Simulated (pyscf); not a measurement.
Multi-bond step: water (H₂O) + cyclic H₃OPSi (SMILES O1[SiH2]P1) -> water (H₂O) + HO–PH–SiH: [singlet]

Gas phase, singlet surface, charge 0. Bonds broken: O1–H6, O3–Si7, Si7–H8. Bonds formed: O1–H8, O3–H6. Structures and frequencies: ωB97X-D3(BJ)/def2-SVP in PySCF. MP2 and CC: frozen core, UHF for open shells. ΔMP2 is the change of the MP2 total energy from the triple- to the quadruple-zeta basis.

Transition state (Å):

```xyz
9

O      0.3348     1.4611     1.7807
P     -0.2459    -1.5772     0.3217
O      0.2241     0.0264    -0.2037
H      0.4755     0.8968     2.5578
H     -0.4834    -2.1228    -0.9769
H      0.6055     0.8703     0.9383
Si    -1.5505     0.2167     0.1240
H     -0.8047     1.3038     1.4674
H     -2.2391     0.1475    -1.2116
```

One imaginary mode, 1136i cm⁻¹; descent along it reached the two sides named, in the forms told below.

```
bond    change  reactant side (Å)  saddle  product side
------  ------  -----------------  ------  ------------
O1–H6   breaks              0.969   1.064         1.710
O3–Si7  breaks              1.698   1.815         1.937
Si7–H8  breaks              1.475   1.882           2.9
O1–H8    forms                2.8   1.192         0.970
O3–H6    forms              2.071   1.470         0.994
```

Electronic energies relative to the separated reactants (kcal/mol):

```csv
level,barrier,reaction energy,reverse barrier
ωB97X-D3(BJ)/def2-TZVP,41.2,+31.8,9.4
PBE/def2-TZVP,31.0,+29.8,1.2
r²SCAN/def2-TZVP,35.4,+34.3,1.1
B3LYP-D3(BJ)/def2-TZVP,38.1,+30.3,7.8
PBE0-D3(BJ)/def2-TZVP,35.2,+30.5,4.7
M06-2X/def2-TZVP,40.0,+30.1,9.9
ωB97M-D3(BJ)/def2-TZVP,40.3,+28.7,11.6
HF/def2-TZVP,63.6,+33.8,29.9
MP2/def2-QZVPP,42.5,+34.3,8.2
CCSD/def2-TZVPP,46.5,+30.3,16.2
CCSD(T)/def2-TZVPP,42.5,+30.4,12.1
CCSD(T)/def2-TZVPP + ΔMP2(QZVPP),43.2,+31.1,12.1
```

With CCSD(T)/def2-TZVPP + ΔMP2(QZVPP) energies and thermal terms (ideal gas, 1 atm, RRHO with modes under 100 cm⁻¹ raised to 100, one conformer, R ln 2 for chiral ones without a mode under 150 cm⁻¹), in kcal/mol:

| T (K) | ΔH‡ | ΔG‡ | ΔH | ΔG |
|---|---|---|---|---|
| 298 | 42.5 | 53.7 | +32.6 | +32.2 |
| 600 | 42.4 | 65.2 | +32.8 | +31.8 |
| 900 | 42.9 | 76.5 | +32.8 | +31.2 |
| 1200 | 43.6 | 87.6 | +32.7 | +30.7 |

On the reactant side the descent ends in a complex, 5.0 kcal/mol under the separated species and 46.2 kcal/mol under the saddle at ωB97X-D3(BJ)/def2-TZVP. On the product side the descent ends in an adduct with a O–Si contact, 10.1 kcal/mol under the separated species and 19.4 kcal/mol under the saddle at ωB97X-D3(BJ)/def2-TZVP. What is counted as broken (O3–Si7) persists as a longer contact inside HO–PH–SiH, both in the product adduct and after the water has left. This saddle turned up in a search for another step; its sides and bond changes are read from the two ends of the descent. HO–PH–SiH: [singlet] is closed by a dative O–Si contact. cyclic H₃OPSi (SMILES O1[SiH2]P1) lies 8.7 kcal/mol over its isomer HO–SiH=PH (electronic energy, ωB97M-D3(BJ)/def2-TZVP). HO–PH–SiH: [singlet] lies 37.4 kcal/mol over its isomer HO–SiH=PH (electronic energy, ωB97M-D3(BJ)/def2-TZVP). This is the saddle that the search found; another between the same sides may lie lower. The CCSD(T) − MP2 part came from the unnamed code, without density fitting, on the same reference.
